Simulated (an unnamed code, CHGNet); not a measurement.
1T (CdI2-type) TiTe2: properties by level of theory

| level (code) | equilibrium lattice constant a (Å) | lattice parameter c (Å) |
|---|---|---|
| CHGNet-r²SCAN | 3.820 | 7.440 |
| PBE-D4 (unnamed code) | 3.721 | 6.438 |
| r²SCAN (unnamed code) | 3.802 | 6.902 |
| PBE0 (unnamed code) | 3.785 | 7.037 |
| PBE0-D4 (unnamed code) | 3.744 | 6.414 |

Caveats: exact exchange on metals is sensitive to the k mesh and can open a false gap (PBE0, PBE0-D4); for a layered or molecular solid the relaxed cell lies over 5 % above the published volume, where the minimum can be shallow (CHGNet-r²SCAN, r²SCAN, PBE0); the cell comes from a level without a dispersion term, which matters for the spacing of layers, chains or molecules (CHGNet-r²SCAN, r²SCAN, PBE0). The unnamed code's density-functional and Hartree–Fock values are scalar-relativistic unless marked +SOC, with PAW data made under PBE.

The computed numbers hold no vibrational or temperature effects.

The unnamed code is a quantum-chemistry and plane-wave program.
